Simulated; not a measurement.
One start relaxed at several levels (unnamed code in def2-TZVP; correlated levels with the program's default frozen cores; r2SCANh unrestricted, CAM-B3LYP unrestricted, MP2 restricted, CCSD(T) restricted): hydrogen peroxide, multiplicity 1.

```xyz
4

O     -0.6364    -0.0033     0.3612
O      0.6425     0.0022    -0.3278
H     -1.2491    -0.0173    -0.4398
H      1.2430     0.0184     0.4064
```
Charge 0, spin multiplicity 1.

MP2 started from a stationary point reached with r2SCANh/def2-TZVP; CCSD(T) started from a stationary point reached with r2SCANh/def2-TZVP. Bonds are judged by distance (1.2 times the sum of covalent radii, 1.32 for bridging hydrogen, 1.5 where pieces are held stiffly; atoms across a flat four-ring of two O, N, S or halogen bridges, and doubly bridged s-block atoms, are not joined).

```csv
level,first stationary point,lowering from it (kcal/mol),final structure,point group,O–O bonds (Å),O–H bonds (Å),lowest mode (cm⁻¹),"rough cost (core-s, shared machine)"
r2SCANh,minimum,0.0,same bonds,C2,1.441,0.965,372,30
CAM-B3LYP,minimum,0.0,same bonds,C2,1.431,0.966,379,20
MP2,minimum,0.0,same bonds,C2,1.451,0.969,370,10 (from a pre-relaxed start)
CCSD(T),minimum,0.0,same bonds,C2,1.458,0.969,372,100 (from a pre-relaxed start)
```

No other multiplicity that converged ends lower.
r2SCANh, CAM-B3LYP: At the end point <S²> = 0.00.
